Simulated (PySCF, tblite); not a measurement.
# SiPH₅: deprotonation, part 3 of 3

tblite 0.8.0 and PySCF 2.14.0. Atoms count from 0. The steps go on from the part before.

### Step 21. Deprotonation: CCSD(T)/ma-def2-TZVP

This step combines the energies above: geometries from PBE0-D3(BJ)/ma-def2-SVP, zero-point and thermal terms from PBE0-D3(BJ)/ma-def2-SVP.

What the job is given:

```
{"job": {"kind": "ac", "geom": {"xc": "PBE0", "basis": "ma-def2-SVP", "d3": "d3bj", "grid": 1}, "hess": 1, "level": {"xc": "CCSD(T)", "basis": "ma-def2-TZVP"}}, "charge": 0, "multiplicity": 1}
Si    -0.818740     0.108483    -0.063243
P      1.376204    -0.018778    -0.615746
H     -1.563666    -0.865908    -0.914846
H     -1.289396     1.490317    -0.377208
H     -1.095678    -0.187861     1.374975
H      1.584426    -1.270416     0.041024
H      1.817419     0.753376     0.502446
```

Output (the driver's rows laid out field by field):

```text
deprotonation site by site, CCSD(T)/ma-def2-TZVP // PBE0-D3(BJ)/ma-def2-SVP

row 1
  formula                 H4PSi
  charge                  -1
  multiplicity            1
  smiles                  [SiH3][PH-]
  kept                    yes
  pieces                  1
  point_group             Cs
  atom                    1
  element                 P
  electronic              1496.89
  enthalpy                1474.77
  free_energy             1444.35
  share_gas               1.0

row 2
  formula                 H4PSi
  charge                  -1
  multiplicity            1
  smiles                  [SiH2-]P
  kept                    yes
  pieces                  1
  point_group             Cs
  atom                    0
  element                 Si
  electronic              1549.62
  enthalpy                1526.94
  free_energy             1493.42
  share_gas               2.531e-09
```

Wall time 1.7 min (1 thread of Arm Neoverse N1, shared host); peak memory 0.76 GiB.

Energy needed to remove a proton (kJ/mol, gas phase, 298 K for the thermal columns):

```csv
site,product,electronic,enthalpy,free energy
P1,[SiH3][PH-],1496.9,1474.8,1444.3
Si0,[SiH2-]P,1549.6,1526.9,1493.4
```

### Step 22. Single point (SiPH₅): wavefunction

Geometry: PBE0-D3(BJ)/ma-def2-SVP.

What the job is given:

```
{"job": {"kind": "sp", "xc": "MP2", "basis": "ma-def2-TZVP", "grid": 2}, "charge": 0, "multiplicity": 1}
Si    -0.818740     0.108483    -0.063243
P      1.376204    -0.018778    -0.615746
H     -1.563666    -0.865908    -0.914846
H     -1.289396     1.490317    -0.377208
H     -1.095678    -0.187861     1.374975
H      1.584426    -1.270416     0.041024
H      1.817419     0.753376     0.502446
```

With the program's defaults for keys left out, this is: wavefunction single point, frozen core, gas phase.

The log of the run:

```text
final grid: 50712 points
cycle   1  E = -632.5650786595  dE = -3.343e-01  |g| = 2.396e-01  |ddm| = 1.694e+00
cycle   2  E = -632.5935416698  dE = -2.846e-02  |g| = 7.734e-02  |ddm| = 2.408e-01
cycle   3  E = -632.5966813002  dE = -3.140e-03  |g| = 2.748e-02  |ddm| = 1.016e-01
cycle   4  E = -632.5971822393  dE = -5.009e-04  |g| = 5.437e-03  |ddm| = 3.971e-02
cycle   5  E = -632.5972079790  dE = -2.574e-05  |g| = 1.605e-03  |ddm| = 1.084e-02
cycle   6  E = -632.5972104963  dE = -2.517e-06  |g| = 3.978e-04  |ddm| = 4.159e-03
cycle   7  E = -632.5972106419  dE = -1.457e-07  |g| = 8.187e-05  |ddm| = 1.053e-03
cycle   8  E = -632.5972106492  dE = -7.284e-09  |g| = 2.256e-05  |ddm| = 2.057e-04
converged SCF energy = -632.5972106492
E(HF, exact integrals) = -632.5972314099
E(MP2) = -632.8718281807
```

Run time: 3.5 s. Hardware: 1 thread of Arm Neoverse N1, shared host.

### Step 23. Single point (SiPH₄−, [SiH3][PH-]): wavefunction

Geometry: PBE0-D3(BJ)/ma-def2-SVP.

What the job is given:

```
{"job": {"kind": "sp", "xc": "MP2", "basis": "ma-def2-TZVP", "grid": 2}, "charge": -1, "multiplicity": 1}
Si    -0.705755     0.114516    -0.077793
P      1.417999    -0.146490    -0.559559
H     -1.544472    -0.812598    -0.932798
H     -1.362782     1.472027    -0.306058
H     -1.192494    -0.193693     1.334528
H      1.820713     0.845502     0.405668
```

With the program's defaults for keys left out, this is: wavefunction single point, frozen core, gas phase.

The log of the run:

```text
final grid: 45344 points
cycle   1  E = -631.9799459853  dE = -3.542e-01  |g| = 2.733e-01  |ddm| = 1.663e+00
cycle   2  E = -632.0140399988  dE = -3.409e-02  |g| = 1.157e-01  |ddm| = 6.045e-01
cycle   3  E = -632.0189903058  dE = -4.950e-03  |g| = 3.251e-02  |ddm| = 1.804e-01
cycle   4  E = -632.0196902676  dE = -7.000e-04  |g| = 7.706e-03  |ddm| = 6.470e-02
cycle   5  E = -632.0197496608  dE = -5.939e-05  |g| = 2.125e-03  |ddm| = 1.901e-02
cycle   6  E = -632.0197552960  dE = -5.635e-06  |g| = 5.872e-04  |ddm| = 6.344e-03
cycle   7  E = -632.0197556215  dE = -3.255e-07  |g| = 1.710e-04  |ddm| = 1.558e-03
cycle   8  E = -632.0197556524  dE = -3.092e-08  |g| = 3.549e-05  |ddm| = 6.120e-04
cycle   9  E = -632.0197556541  dE = -1.678e-09  |g| = 8.644e-06  |ddm| = 1.269e-04
converged SCF energy = -632.0197556541
E(HF, exact integrals) = -632.0197729613
E(MP2) = -632.3058272716
```

Wall time 2.9 s (1 thread of Arm Neoverse N1, shared host).

### Step 24. Single point (SiPH4−, [SiH2-]P): wavefunction

Geometry: PBE0-D3(BJ)/ma-def2-SVP.

What the job is given:

```
{"job": {"kind": "sp", "xc": "MP2", "basis": "ma-def2-TZVP", "grid": 2}, "charge": -1, "multiplicity": 1}
Si    -0.889650    -0.201139     0.413440
P      1.347140     0.416276    -0.115036
H     -1.449454     0.600864    -0.788733
H     -1.040388     0.991795     1.391267
H      1.624771    -0.648330    -1.037487
H      1.991735    -0.284254     0.959718
```

Method: wavefunction single point, frozen core, gas phase.

The log of the run:

```text
final grid: 45344 points
cycle   1  E = -631.9650728307  dE = -4.259e-01  |g| = 2.144e-01  |ddm| = 1.645e+00
cycle   2  E = -631.9918235988  dE = -2.675e-02  |g| = 7.520e-02  |ddm| = 4.619e-01
cycle   3  E = -631.9951338470  dE = -3.310e-03  |g| = 2.826e-02  |ddm| = 1.676e-01
cycle   4  E = -631.9957907684  dE = -6.569e-04  |g| = 7.618e-03  |ddm| = 8.055e-02
cycle   5  E = -631.9958717635  dE = -8.100e-05  |g| = 2.339e-03  |ddm| = 3.633e-02
cycle   6  E = -631.9958812831  dE = -9.520e-06  |g| = 6.658e-04  |ddm| = 1.628e-02
cycle   7  E = -631.9958821696  dE = -8.865e-07  |g| = 2.209e-04  |ddm| = 6.101e-03
cycle   8  E = -631.9958822590  dE = -8.939e-08  |g| = 6.064e-05  |ddm| = 2.224e-03
cycle   9  E = -631.9958822644  dE = -5.419e-09  |g| = 1.423e-05  |ddm| = 5.683e-04
converged SCF energy = -631.9958822644
E(HF, exact integrals) = -631.9958966056
E(MP2) = -632.2819060033
```

It took 2.9 s on 1 thread of Arm Neoverse N1, shared host.

### Step 25. Deprotonation: MP2/ma-def2-TZVP

This step combines the energies above: geometries from PBE0-D3(BJ)/ma-def2-SVP, zero-point and thermal terms from PBE0-D3(BJ)/ma-def2-SVP.

What the job is given:

```
{"job": {"kind": "ac", "geom": {"xc": "PBE0", "basis": "ma-def2-SVP", "d3": "d3bj", "grid": 1}, "hess": 1, "level": {"xc": "MP2", "basis": "ma-def2-TZVP"}}, "charge": 0, "multiplicity": 1}
Si    -0.818740     0.108483    -0.063243
P      1.376204    -0.018778    -0.615746
H     -1.563666    -0.865908    -0.914846
H     -1.289396     1.490317    -0.377208
H     -1.095678    -0.187861     1.374975
H      1.584426    -1.270416     0.041024
H      1.817419     0.753376     0.502446
```

Output (the driver's rows laid out field by field):

```text
deprotonation site by site, MP2/ma-def2-TZVP // PBE0-D3(BJ)/ma-def2-SVP

row 1
  formula                 H4PSi
  charge                  -1
  multiplicity            1
  smiles                  [SiH3][PH-]
  kept                    yes
  pieces                  1
  point_group             Cs
  atom                    1
  element                 P
  electronic              1486.04
  enthalpy                1463.91
  free_energy             1433.49
  share_gas               1.0

row 2
  formula                 H4PSi
  charge                  -1
  multiplicity            1
  smiles                  [SiH2-]P
  kept                    yes
  pieces                  1
  point_group             Cs
  atom                    0
  element                 Si
  electronic              1548.84
  enthalpy                1526.17
  free_energy             1492.64
  share_gas               4.339e-11
```

Wall time 9.6 s (1 thread of Arm Neoverse N1, shared host).

Energy needed to remove a proton (kJ/mol, gas phase, 298 K for the thermal columns):

```csv
site,product,electronic,enthalpy,free energy
P1,[SiH3][PH-],1486.0,1463.9,1433.5
Si0,[SiH2-]P,1548.8,1526.2,1492.6
```

### Step 26. Single point (SiPH5): HF/ma-def2-TZVP

Geometry: PBE0-D3(BJ)/ma-def2-SVP.

What the job is given:

```
{"job": {"kind": "sp", "xc": "HF", "basis": "ma-def2-TZVP", "grid": 2}, "charge": 0, "multiplicity": 1}
Si    -0.818740     0.108483    -0.063243
P      1.376204    -0.018778    -0.615746
H     -1.563666    -0.865908    -0.914846
H     -1.289396     1.490317    -0.377208
H     -1.095678    -0.187861     1.374975
H      1.584426    -1.270416     0.041024
H      1.817419     0.753376     0.502446
```

The log of the run:

```text
final grid: 50712 points
cycle   1  E = -632.5650786595  dE = -3.343e-01  |g| = 2.396e-01  |ddm| = 1.694e+00
cycle   2  E = -632.5935416698  dE = -2.846e-02  |g| = 7.734e-02  |ddm| = 2.408e-01
cycle   3  E = -632.5966813002  dE = -3.140e-03  |g| = 2.748e-02  |ddm| = 1.016e-01
cycle   4  E = -632.5971822393  dE = -5.009e-04  |g| = 5.437e-03  |ddm| = 3.971e-02
cycle   5  E = -632.5972079790  dE = -2.574e-05  |g| = 1.605e-03  |ddm| = 1.084e-02
cycle   6  E = -632.5972104963  dE = -2.517e-06  |g| = 3.978e-04  |ddm| = 4.159e-03
cycle   7  E = -632.5972106419  dE = -1.457e-07  |g| = 8.187e-05  |ddm| = 1.053e-03
cycle   8  E = -632.5972106492  dE = -7.284e-09  |g| = 2.256e-05  |ddm| = 2.057e-04
converged SCF energy = -632.5972106492
```

Run time: 0.78 s. Hardware: 1 thread of Arm Neoverse N1, shared host.

### Step 27. Single point (SiPH4−, [SiH3][PH-]): HF/ma-def2-TZVP

Geometry: PBE0-D3(BJ)/ma-def2-SVP.

What the job is given:

```
{"job": {"kind": "sp", "xc": "HF", "basis": "ma-def2-TZVP", "grid": 2}, "charge": -1, "multiplicity": 1}
Si    -0.705755     0.114516    -0.077793
P      1.417999    -0.146490    -0.559559
H     -1.544472    -0.812598    -0.932798
H     -1.362782     1.472027    -0.306058
H     -1.192494    -0.193693     1.334528
H      1.820713     0.845502     0.405668
```

The log of the run:

```text
final grid: 45344 points
cycle   1  E = -631.9799459853  dE = -3.542e-01  |g| = 2.733e-01  |ddm| = 1.663e+00
cycle   2  E = -632.0140399988  dE = -3.409e-02  |g| = 1.157e-01  |ddm| = 6.045e-01
cycle   3  E = -632.0189903058  dE = -4.950e-03  |g| = 3.251e-02  |ddm| = 1.804e-01
cycle   4  E = -632.0196902676  dE = -7.000e-04  |g| = 7.706e-03  |ddm| = 6.470e-02
cycle   5  E = -632.0197496608  dE = -5.939e-05  |g| = 2.125e-03  |ddm| = 1.901e-02
cycle   6  E = -632.0197552960  dE = -5.635e-06  |g| = 5.872e-04  |ddm| = 6.344e-03
cycle   7  E = -632.0197556215  dE = -3.255e-07  |g| = 1.710e-04  |ddm| = 1.558e-03
cycle   8  E = -632.0197556524  dE = -3.092e-08  |g| = 3.549e-05  |ddm| = 6.120e-04
cycle   9  E = -632.0197556541  dE = -1.678e-09  |g| = 8.644e-06  |ddm| = 1.269e-04
converged SCF energy = -632.0197556541
```

Wall time 0.68 s (1 thread of Arm Neoverse N1, shared host).

### Step 28. Single point (SiPH₄−, [SiH2-]P): HF/ma-def2-TZVP

Geometry: PBE0-D3(BJ)/ma-def2-SVP.

What the job is given:

```
{"job": {"kind": "sp", "xc": "HF", "basis": "ma-def2-TZVP", "grid": 2}, "charge": -1, "multiplicity": 1}
Si    -0.889650    -0.201139     0.413440
P      1.347140     0.416276    -0.115036
H     -1.449454     0.600864    -0.788733
H     -1.040388     0.991795     1.391267
H      1.624771    -0.648330    -1.037487
H      1.991735    -0.284254     0.959718
```

The log of the run:

```text
final grid: 45344 points
cycle   1  E = -631.9650728307  dE = -4.259e-01  |g| = 2.144e-01  |ddm| = 1.645e+00
cycle   2  E = -631.9918235988  dE = -2.675e-02  |g| = 7.520e-02  |ddm| = 4.619e-01
cycle   3  E = -631.9951338470  dE = -3.310e-03  |g| = 2.826e-02  |ddm| = 1.676e-01
cycle   4  E = -631.9957907684  dE = -6.569e-04  |g| = 7.618e-03  |ddm| = 8.055e-02
cycle   5  E = -631.9958717635  dE = -8.100e-05  |g| = 2.339e-03  |ddm| = 3.633e-02
cycle   6  E = -631.9958812831  dE = -9.520e-06  |g| = 6.658e-04  |ddm| = 1.628e-02
cycle   7  E = -631.9958821696  dE = -8.865e-07  |g| = 2.209e-04  |ddm| = 6.101e-03
cycle   8  E = -631.9958822590  dE = -8.939e-08  |g| = 6.064e-05  |ddm| = 2.224e-03
cycle   9  E = -631.9958822644  dE = -5.419e-09  |g| = 1.423e-05  |ddm| = 5.683e-04
converged SCF energy = -631.9958822644
```

It took 0.69 s on 1 thread of Arm Neoverse N1, shared host.

### Step 29. Deprotonation: HF/ma-def2-TZVP

This step combines the energies above: geometries from PBE0-D3(BJ)/ma-def2-SVP, zero-point and thermal terms from PBE0-D3(BJ)/ma-def2-SVP.

What the job is given:

```
{"job": {"kind": "ac", "geom": {"xc": "PBE0", "basis": "ma-def2-SVP", "d3": "d3bj", "grid": 1}, "hess": 1, "level": {"xc": "HF", "basis": "ma-def2-TZVP"}}, "charge": 0, "multiplicity": 1}
Si    -0.818740     0.108483    -0.063243
P      1.376204    -0.018778    -0.615746
H     -1.563666    -0.865908    -0.914846
H     -1.289396     1.490317    -0.377208
H     -1.095678    -0.187861     1.374975
H      1.584426    -1.270416     0.041024
H      1.817419     0.753376     0.502446
```

Output (the driver's rows laid out field by field):

```text
deprotonation site by site, HF/ma-def2-TZVP // PBE0-D3(BJ)/ma-def2-SVP

row 1
  formula                 H4PSi
  charge                  -1
  multiplicity            1
  smiles                  [SiH3][PH-]
  kept                    yes
  pieces                  1
  point_group             Cs
  atom                    1
  element                 P
  electronic              1516.11
  enthalpy                1493.99
  free_energy             1463.57
  share_gas               1.0

row 2
  formula                 H4PSi
  charge                  -1
  multiplicity            1
  smiles                  [SiH2-]P
  kept                    yes
  pieces                  1
  point_group             Cs
  atom                    0
  element                 Si
  electronic              1578.79
  enthalpy                1556.11
  free_energy             1522.59
  share_gas               4.572e-11
```

It took 2.4 s on 1 thread of Arm Neoverse N1, shared host.

Energy needed to remove a proton (kJ/mol, gas phase, 298 K for the thermal columns):

```csv
site,product,electronic,enthalpy,free energy
P1,[SiH3][PH-],1516.1,1494.0,1463.6
Si0,[SiH2-]P,1578.8,1556.1,1522.6
```

### Step 30. Summary of results

This closing draws on all 3 parts.

| quantity | value |
| --- | --- |
| strongest single infrared mode (GFN2-xTB) | 755 cm⁻¹, 488 km/mol |
| zero-point energy (GFN2-xTB) | 25.6 kcal/mol |
| point group | Cs |
| rotational constants (main isotopes) | 50.92, 5.50, 5.48 GHz |
| potential on the surface of density 0.002 e/bohr³, 1st and 99th percentile | -0.71 V and 1.04 V |
| ΔH of deprotonation, P1 (wB97X-D3(BJ)/ma-def2-TZVP) | 1487.1 kJ/mol |
| ΔH of deprotonation, Si0 (wB97X-D3(BJ)/ma-def2-TZVP) | 1540.6 kJ/mol |
| ΔH of deprotonation, P1 (CCSD(T)/ma-def2-TZVP) | 1474.8 kJ/mol |
| ΔH of deprotonation, Si0 (CCSD(T)/ma-def2-TZVP) | 1526.9 kJ/mol |
| ΔH of deprotonation, P1 (MP2/ma-def2-TZVP) | 1463.9 kJ/mol |
| ΔH of deprotonation, Si0 (MP2/ma-def2-TZVP) | 1526.2 kJ/mol |
| ΔH of deprotonation, P1 (HF/ma-def2-TZVP) | 1494.0 kJ/mol |
| ΔH of deprotonation, Si0 (HF/ma-def2-TZVP) | 1556.1 kJ/mol |

In words: All 15 modes are real, so the xTB geometry is a minimum. The strongest single mode, at 755 cm⁻¹, moves mainly H2 and H3. Unscaled tight-binding wavenumbers are off by several per cent, some by more. Its intensities can rank the bands wrongly. Over 3 steps the energy fell by 0.086 eV; of the close pairs, P1–H5 changed most, 1.383 to 1.429 Å (PBE0/ma-def2-SVP). At wB97X-D3(BJ)/ma-def2-TZVP the ΔH of deprotonation runs from 1487.1 kJ/mol (P1) to 1540.6 kJ/mol (Si0). At CCSD(T)/ma-def2-TZVP the ΔH of deprotonation runs from 1474.8 kJ/mol (P1) to 1526.9 kJ/mol (Si0). At MP2/ma-def2-TZVP the ΔH of deprotonation runs from 1463.9 kJ/mol (P1) to 1526.2 kJ/mol (Si0). At HF/ma-def2-TZVP the ΔH of deprotonation runs from 1494.0 kJ/mol (P1) to 1556.1 kJ/mol (Si0).
